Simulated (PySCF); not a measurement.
**C2H4O2 (methyl formate): levels of theory compared**

We compute a comparison of 6 runs (M06-L/6-311+G**, PBE0/6-311+G**, SVWN5/6-311+G**, r2SCAN/6-311+G**, wB97X/6-311+G**, CCSD(T)/6-311+G**) of C2H4O2 (methyl formate). Input form: a Python script.

Program for the calculation: PySCF 2.14.0.

## (1) Starting point

C2H4O2 has 8 atoms, charge 0, and is taken as a singlet. As SMILES, `COC=O`. The coordinates come from a PBE0-D4/def2-TZVP relaxation. This is one conformer, not always the lowest.

Bond lengths: C1–O2 1.427 Å, O2–C3 1.330 Å, C3–O4 1.196 Å, C1–H5 1.091 Å, C1–H6 1.087 Å, C1–H7 1.091 Å, C3–H8 1.100 Å. Angles: C1–O2–C3 115.2°, O2–C3–O4 125.8°, O2–C1–H5 110.5°, O2–C1–H6 105.9°, O2–C1–H7 110.5°, O2–C3–H8 109.2°, O4–C3–H8 125.0°, H5–C1–H6 110.6°, H5–C1–H7 108.9°, H6–C1–H7 110.6°.

## (2) The energy at M06-L/6-311+G(d,p) (run 1)

The input, run.py:

```python
# COC=O
from pyscf import gto, dft

system = gto.Mole()
system.atom = [
    ('C', (0.012500, 1.014000, -0.113700)),
    ('O', (0.065700, -0.091700, 0.787600)),
    ('C', (0.016500, -1.291800, 0.216700)),
    ('O', (-0.066200, -1.504700, -0.957200)),
    ('H', (-0.916500, 0.996100, -0.684900)),
    ('H', (0.062500, 1.905400, 0.506600)),
    ('H', (0.853900, 0.981700, -0.806900)),
    ('H', (0.064000, -2.066100, 0.996100)),
]
system.max_memory = 1860
system.basis = '6-311+g**'
system.verbose = 4
system.build()

calc0 = dft.RKS(system)
calc0.xc = 'm06-l'
calc0.grids.level = 5
calc0.conv_tol = 1e-10
calc0.kernel()
if not calc0.converged:
    calc0 = calc0.newton().run(calc0.mo_coeff, calc0.mo_occ)

energy = calc0.e_tot
print('E(%s) = %.9f' % ('M06-L', energy))
```

Command:

```
$ OMP_NUM_THREADS=1 python run.py
```

The log of the run:

```text
PySCF version 2.14.0

[... 80 lines left out ...]
converged SCF energy = -229.101988380362
E(M06-L) = -229.101988380
```

Wall time 58 s (1 thread of Arm Neoverse V1, shared host); peak memory 0.64 GiB.

## (3) The energy at PBE0/6-311+G(d,p) (run 2)

The input, calc.py:

```python
from pyscf import gto, dft

mol = gto.M(
    atom='''
C      0.012500     1.014000    -0.113700
O      0.065700    -0.091700     0.787600
C      0.016500    -1.291800     0.216700
O     -0.066200    -1.504700    -0.957200
H     -0.916500     0.996100    -0.684900
H      0.062500     1.905400     0.506600
H      0.853900     0.981700    -0.806900
H      0.064000    -2.066100     0.996100
''',
    basis='6-311+g**',
    max_memory=1860,
    spin=0,
    verbose=3,
)

mf = dft.RKS(mol)
mf.xc = 'pbe0'
mf.conv_tol = 1e-10
mf.grids.level = 5
mf.kernel()
if not mf.converged:
    mf = mf.newton().run(mf.mo_coeff, mf.mo_occ)

e_tot = mf.e_tot
print('E(%s) = %.9f' % ('PBE0', e_tot))
```

Command:

```
$ OMP_NUM_THREADS=1 python calc.py
```

The log of the run:

```text
converged SCF energy = -228.877133128631
E(PBE0) = -228.877133129
```

Wall time 25 s (1 thread of Arm Neoverse V1, shared host); peak memory 0.59 GiB.

Runs 3 to 5 aren't shown in full; the table further down has their settings and results.

## (4) The energy at CCSD(T)/6-311+G(d,p) (run 6)

The input, start.xyz:

```xyz
8

C      0.012500     1.014000    -0.113700
O      0.065700    -0.091700     0.787600
C      0.016500    -1.291800     0.216700
O     -0.066200    -1.504700    -0.957200
H     -0.916500     0.996100    -0.684900
H      0.062500     1.905400     0.506600
H      0.853900     0.981700    -0.806900
H      0.064000    -2.066100     0.996100
```

The input, calc.py:

```python
from pyscf import gto, cc

molecule = gto.Mole()
molecule.atom = 'start.xyz'
molecule.spin = 0
molecule.max_memory = 1860
molecule.verbose = 3
molecule.basis = '6-311+g**'
molecule.build()

hf = molecule.RHF()
hf.conv_tol = 1e-10
hf.kernel()
if not hf.converged:
    hf = hf.newton().run(hf.mo_coeff, hf.mo_occ)

mycc = cc.CCSD(hf, frozen=4)
mycc.kernel()
e_t = mycc.ccsd_t()
e_final = mycc.e_tot + e_t
print(f'total energy: {e_final:.8f} hartree')
```

Command:

```
$ OMP_NUM_THREADS=1 python calc.py
```

The log of the run:

```text
converged SCF energy = -227.85513190211
E(CCSD) = -228.5602340906394  E_corr = -0.7051021885294173
CCSD(T) correction = -0.0259596144922407
total energy: -228.58619371 hartree
```

It took 1.9 min on 1 thread of Arm Neoverse V1, shared host; peak memory 0.94 GiB.

## (5) The series

```tsv
run	level	integration grid	frozen core orbitals	energy (Eh)	dipole moment (D) of the reference	HOMO energy (eV)	LUMO energy (eV)	wall time
1	M06-L/6-311+G**	5	–	-229.101988	1.91	-7.02	-0.89	58 s
2	PBE0/6-311+G**	5	–	-228.877133	1.92	-8.43	-0.09	25 s
3	SVWN5/6-311+G**	5	–	-227.339598	1.93	-6.95	-1.49	17 s
4	r2SCAN/6-311+G**	5	–	-229.012865	1.94	-7.08	-0.95	54 s
5	wB97X/6-311+G**	5	–	-229.074077	1.93	-10.94	2.07	42 s
6	CCSD(T)/6-311+G**	–	4	-228.586194	2.02	-12.73	1.88	1.9 min
```

## (6) Outcome

```
                                          quantity          value
                               run 6: total energy  -228.58619 Eh
       run 6: dipole moment (Hartree–Fock density)         2.02 D
        run 6: HOMO energy (Hartree–Fock orbitals)      -12.73 eV
        run 6: LUMO energy (Hartree–Fock orbitals)        1.88 eV
      run 6: HOMO–LUMO gap (Hartree–Fock orbitals)       14.61 eV
run 6: correlation energy (4 core orbitals frozen)     -731.1 mEh
                             run 6: (T) correction     -25.96 mEh
                              run 6: T1 diagnostic          0.016
```

Over runs 1, 2, 3, 4, 5 the dipole moment (its size) runs from 1.91 D (M06-L/6-311+G**) to 1.94 D (r2SCAN/6-311+G**). Over runs 1, 2, 3, 4, 5 the HOMO–LUMO gap runs from 5.46 eV (SVWN5/6-311+G**) to 13.01 eV (wB97X/6-311+G**). Totals of different functionals can't be ranked against each other. All runs together took 5.2 min, the longest 1.9 min.
